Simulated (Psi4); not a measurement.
# S2F2 (SMILES FS(F)=S) at MP2/cc-pVTZ (sweep point 8)

Aim: the vertical electron affinity of S2F2 at MP2/cc-pVTZ (sweep point 8), from 2 runs. 

Program for the calculation: Psi4 1.11.

4 further runs of the same task are left out: 2 that didn't finish, 2 set aside as unsound or not needed.

### 1 The structure to begin with

The species is S2F2 (4 atoms), meant as a singlet with charge 0. As SMILES, `FS(F)=S`. The shape is that of a PBE0-D4/def2-TZVP optimisation.

Bond lengths: F1–S2 1.606 Å, S2–F3 1.606 Å, S2–S4 1.859 Å. Angles: F1–S2–F3 92.0°, F1–S2–S4 107.9°, F3–S2–S4 107.9°.

### 2 A single-point energy at MP2/cc-pVTZ (sweep point 8)

input.in reads:

```
memory 1.6 GB

molecule {
  0 1
  F      1.38881642     0.63644086     2.26587611
  S     -0.90875040    -0.17020763     0.45491377
  F      0.59235355    -2.61243298    -0.54082072
  S     -1.07243847     2.14618086    -2.17996916
  units au
  symmetry c1
}

set reference rhf
set puream true
set scf_type pk
set num_frozen_docc 12
set mp2_type conv

energy_value, wavefunction = energy('mp2/cc-pVTZ', return_wfn=True)
print_variables()
```

On the command line:

```bash
$ psi4 input.in input.out -n 1
```

input.out:

```text
[...]
  Running in c1 symmetry.
[...]
  Nuclear repulsion =  240.671041810069113
[...]
  Multiplicity = 1
[...]
  Nalpha       = 25
  Nbeta        = 25
[...]
    Number of basis functions: 128
[...]
   @RHF iter   1:  -993.87719497113903   -9.57568e-02   3.95649e-03 ADIIS/DIIS
[...]
   @RHF iter  13:  -993.98755729585207   -3.86535e-12   3.43286e-09 DIIS
[...]
    Orbital Energies [Eh]
    ---------------------
    Doubly Occupied:
       1A    -92.219919     2A    -91.974095     3A    -26.357672
       4A    -26.357655     5A     -9.195717     6A     -8.978547
       7A     -6.876464     8A     -6.875940     9A     -6.873335
      10A     -6.659673    11A     -6.657233    12A     -6.656764
      13A     -1.692112    14A     -1.640200    15A     -1.136345
      16A     -0.911579    17A     -0.793908    18A     -0.773622
      19A     -0.745929    20A     -0.710549    21A     -0.675216
      22A     -0.648706    23A     -0.517588    24A     -0.420475
      25A     -0.396871
[...]
  @RHF Final Energy:  -993.98755729585207
   => Energetics <=
    Nuclear Repulsion Energy =            240.6710418100691129
    One-Electron Energy =               -1855.8249731986238658
    Two-Electron Energy =                 621.1663740927027675
    Total Energy =                       -993.9875572958520706
[...]
 Multipole Moments:
 ------------------------------------------------------------------------------------
     Multipole            Electronic (a.u.)      Nuclear  (a.u.)        Total (a.u.)
 ------------------------------------------------------------------------------------
 L = 1.  Multiply by 2.5417464519 to convert [e a0] to [Debye]
 Dipole X            :          0.8032154           -1.2613671           -0.4581517
 Dipole Y            :         -1.3634234            1.2580585           -0.1053649
 Dipole Z            :          1.3503259           -1.0982994            0.2520265
 Magnitude           :                                                    0.5334061
[...]
	SCS-MP2 Total Energy (a.u.)        :  -994.82785397753003
	SOS-MP2 Total Energy (a.u.)        :  -994.75153220520326
	SCSN-MP2 Total Energy (a.u.)       :  -994.39053625373788
[...]
	SOS-PI-MP2 Total Energy (a.u.)     :  -994.87886135676183
[...]
	MP2 Total Energy (a.u.)            :  -994.85316837062533
[...]
```

Wall time 44 s (1 thread of Intel Xeon at 2.70GHz, shared host); peak memory 1 GiB.

### 3 The doublet anion

f2s2.in reads:

```
memory 1600 mb

molecule molecule1 {
  -1 2
  F      1.38881642     0.63644086     2.26587611
  S     -0.90875040    -0.17020763     0.45491377
  F      0.59235355    -2.61243298    -0.54082072
  S     -1.07243847     2.14618086    -2.17996916
  units au
  symmetry c1
}

set globals {
  reference uhf
  puream true
  scf_type pk
  num_frozen_docc 12
  mp2_type conv
  maxiter 100
}

energy("mp2/cc-pVTZ")
```

On the command line:

```bash
$ psi4 f2s2.in f2s2.out -n 1
```

f2s2.out:

```text
[...]
  Running in c1 symmetry.
[...]
  Nuclear repulsion =  240.671041810069113
[...]
  Multiplicity = 2
[...]
  Nalpha       = 26
  Nbeta        = 25
[...]
    Number of basis functions: 128
[...]
   @UHF iter   1:  -993.87369349508845   -9.22553e-02   3.63308e-03 ADIIS/DIIS
[...]
   @UHF iter  16:  -993.96669179216065   -1.19371e-11   9.07965e-09 DIIS
[...]
   @S^2 Observed:                7.701824331E-01
[...]
    Orbital Energies [Eh]
    ---------------------
    Alpha Occupied:
       1A    -91.894272     2A    -91.706691     3A    -26.094044
       4A    -26.094022     5A     -8.878193     6A     -8.712996
       7A     -6.569590     8A     -6.557314     9A     -6.554393
      10A     -6.394233    11A     -6.393976    12A     -6.391932
      13A     -1.447037    14A     -1.398499    15A     -0.883004
      16A     -0.662489    17A     -0.578266    18A     -0.527010
      19A     -0.499536    20A     -0.462662    21A     -0.427326
      22A     -0.424321    23A     -0.259134    24A     -0.214127
      25A     -0.151931    26A     -0.018577
    Alpha Virtual:
[...]
  @UHF Final Energy:  -993.96669179216065
   => Energetics <=
    Nuclear Repulsion Energy =            240.6710418100691129
    One-Electron Energy =               -1869.2907252035033707
    Two-Electron Energy =                 634.6529916012736976
    Total Energy =                       -993.9666917921606455
  UHF NO Occupations:
  HONO-2 :   24  A 1.9973971
  HONO-1 :   25  A 1.9942792
[...]
 Multipole Moments:
 ------------------------------------------------------------------------------------
     Multipole            Electronic (a.u.)      Nuclear  (a.u.)        Total (a.u.)
 ------------------------------------------------------------------------------------
 L = 1.  Multiply by 2.5417464519 to convert [e a0] to [Debye]
 Dipole X            :          1.3670139           -1.2613671            0.1056468
 Dipole Y            :         -1.7743826            1.2580585           -0.5163241
 Dipole Z            :          1.6660476           -1.0982994            0.5677482
 Magnitude           :                                                    0.7746546
[...]
	SCS-MP2 Total Energy (a.u.)        :  -994.80540305883733
	SOS-MP2 Total Energy (a.u.)        :  -994.72818607963586
	SCSN-MP2 Total Energy (a.u.)       :  -994.37439744234439
[...]
	SOS-PI-MP2 Total Energy (a.u.)     :  -994.85510179421510
[...]
	MP2 Total Energy (a.u.)            :  -994.83292130266113
[...]
```

Run time: 45 s. Hardware: 1 thread of Intel Xeon at 2.70GHz, shared host; peak memory 1 GiB.

### 4 Results

At MP2/cc-pVTZ (sweep point 8), 12 core orbitals frozen:

```
                                                                 quantity          value
                                               singlet S2F2: total energy  -994.85317 Eh
                        singlet S2F2: HOMO energy (Hartree–Fock orbitals)      -10.80 eV
                        singlet S2F2: LUMO energy (Hartree–Fock orbitals)        1.68 eV
                      singlet S2F2: HOMO–LUMO gap (Hartree–Fock orbitals)       12.48 eV
               singlet S2F2: correlation energy (12 core orbitals frozen)     -865.6 mEh
                                              doublet anion: total energy  -994.83292 Eh
doublet anion: HOMO energy (Hartree–Fock orbitals) (highest over α and β)       -0.51 eV
 doublet anion: LUMO energy (Hartree–Fock orbitals) (lowest over α and β)        9.90 eV
              doublet anion: correlation energy (12 core orbitals frozen)     -866.2 mEh
                         doublet anion: ⟨S²⟩ of the reference determinant          0.770
                        vertical electron affinity (to the doublet anion)      -0.551 eV
```

**Reading.** The anion lies 0.55 eV (53.2 kJ/mol) above the neutral: the electron isn't bound at this level, and such a value depends on the basis. Without diffuse functions anions come out too high.
